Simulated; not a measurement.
The input, for the program:

```yaml
crystal:
  periodic: [false, false, false]
  atoms:
    - {symbol: B, position_ang: [0.000000, 0.000000, 1.108351]}
    - {symbol: Al, position_ang: [0.000000, 0.000000, -0.800462]}
    - {symbol: H, position_ang: [0.000000, 0.000000, 2.063351]}
    - {symbol: H, position_ang: [0.000000, 0.000000, -2.371240]}
basis:
  gaussian: {orbitals: 6-31G}
magnetization: {spin_polarized: false, initial_magnetization: 2}
correlation: {method: fci, electrons: outside_noble_gas}
```

```sh
$ dft run in.yaml --threads 1 --pin off --events-out ev --progress --plain --max-ram 2393MiB
```

Output:

```
538 factors; integrals over basis functions are off by at most 7.5e-8 eV
mean field evaluation 1: about -7280.1927 eV, gradient 1.1e1 eV
mean field evaluation 2: about -7280.1960 eV, gradient 1.1e1 eV
mean field evaluation 4: about -7280.9207 eV, gradient 1.6e0 eV
mean field evaluation 8: about -7280.9399 eV, gradient 6.1e-4 eV
mean field evaluation 16: about -7279.7458 eV, gradient 4.4e0 eV
mean field -7280.93994847 eV, -267.5696079078 hartree, gradient 6.3e-6 eV, S^2 2.000000; 2 other end points of the search recorded, 0 dependent functions left out
mean field evaluation 32: about -7279.8260 eV, gradient 4.3e0 eV
6 core orbitals not correlated: weight in the atoms' cores, before any rotation towards them, 1.000 or more for the frozen orbitals, at most 0.000 for the correlated occupied ones
reference -7280.93994847 eV, -267.5696079078 hartree; 5, 3 occupied and 15, 17 virtual orbitals, 538 factors
state -7283.58890097 eV, -267.6669551168 hartree
Total energy: -7283.58890097 eV, -267.6669551168 hartree
```

Ran on 1 thread of Arm Neoverse V2, shared host: 48 s wall, 0.63 GiB peak host memory.
